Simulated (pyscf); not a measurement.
H₃C–CH₂–SiH₃ (SMILES CC[SiH3]) -> SiH₄ (SMILES [SiH4]) + H₂C=CH₂ (SMILES C=C) (elimination; singlet surface; C–Si, C–H broken, H–Si formed). Structures and frequencies: ωB97X-D3(BJ)/def2-SVP in PySCF. MP2 and CC: frozen core, UHF for open shells. ΔMP2 is the change of the MP2 total energy from the triple- to the quadruple-zeta basis. Energies in kcal/mol from the reactant's lowest minimum found.

| level | barrier | reaction energy |
|---|---|---|
| ωB97X-D3(BJ)/def2-TZVP | 85.1 | +36.2 |
| PBE/def2-TZVP | 74.0 | +32.6 |
| r²SCAN/def2-TZVP | 77.8 | +34.2 |
| M06-2X/def2-TZVP | 82.4 | +33.7 |
| ωB97M-D3(BJ)/def2-TZVP | 82.4 | +33.1 |
| MP2/def2-QZVPP | ___ | +35.0 |
| CCSD(T)/def2-TZVPP + ΔMP2(QZVPP) | ___ | ___ |

Question: Fill in the missing entries.

Answer: 
- MP2/def2-QZVPP, barrier: 84.3
- CCSD(T)/def2-TZVPP + ΔMP2(QZVPP), barrier: 83.6
- CCSD(T)/def2-TZVPP + ΔMP2(QZVPP), reaction energy: +32.0

On the reactant side the descent stops at H₃C–CH₂–SiH₃ still turned away from its staggered minimum (the molecule has no other distinct conformer), 2.5 kcal/mol over that minimum and 82.6 kcal/mol under the saddle at ωB97X-D3(BJ). H₃C–CH₂–SiH₃ lies 12.8 kcal/mol over its isomer H₃C–SiH₂–CH₃, the only other isomer with normal valences (electronic energy, ωB97M-D3(BJ)). This is the saddle that the search found; another between the same sides may lie lower. The CCSD(T) − MP2 part came from the unnamed code, without density fitting, on the same reference.
